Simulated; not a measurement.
in.yaml

```yaml
crystal:
  periodic: [false, false, false]
  atoms:
    - {symbol: S, position_ang: [0.000000, -0.405199, 1.593105]}
    - {symbol: P, position_ang: [0.000000, 0.838949, 0.000000]}
    - {symbol: S, position_ang: [0.000000, -0.405199, -1.593105]}
basis:
  gaussian: {orbitals: cc-pVDZ}
magnetization: {spin_polarized: true, initial_magnetization: 1}
hamiltonian: {xc: {name: PBE-QIDH}}
correlation: {electrons: outside_noble_gas}
```

```sh
$ dft run in.yaml --threads 1 --pin off --events-out ev --progress --plain --max-ram 2393MiB
```

Log:

```
580 factors; integrals over basis functions are off by at most 1.1e-3 eV
mean field evaluation 1: about -30933.1234 eV, gradient 1.6e1 eV
mean field evaluation 2: about -30933.3944 eV, gradient 1.6e1 eV
mean field evaluation 4: about -30935.3613 eV, gradient 1.3e0 eV
mean field evaluation 8: about -30935.4125 eV, gradient 1.3e-1 eV
mean field evaluation 16: about -30935.4135 eV, gradient 4.1e-3 eV
mean field evaluation 32: about -30935.9729 eV, gradient 5.7e-2 eV
mean field evaluation 64: about -30935.9662 eV, gradient 3.4e-1 eV
mean field evaluation 96: about -30935.9720 eV, gradient 1.2e-1 eV
mean field evaluation 128: about -30935.9728 eV, gradient 1.0e-1 eV
mean field -30935.97306684 eV, -1136.8760410507 hartree, gradient 3.1e-6 eV, S^2 0.795310; 9 other end points of the search recorded, 0 dependent functions left out
15 core orbitals not correlated: weight in the atoms' cores, before any rotation towards them, 1.000 or more for the frozen orbitals, at most 0.000 for the correlated occupied ones
reference -30935.97307462 eV, -1136.8760413367 hartree; 9, 8 occupied and 30, 31 virtual orbitals, 580 factors
second order -11.22488254 eV of doubles, -0.00000000 eV of singles
Total energy: -30939.71470214 eV, -1137.0135436116 hartree
```

Ran on 1 thread of Arm Neoverse V1, shared host: 24 s wall, 0.19 GiB peak host memory.
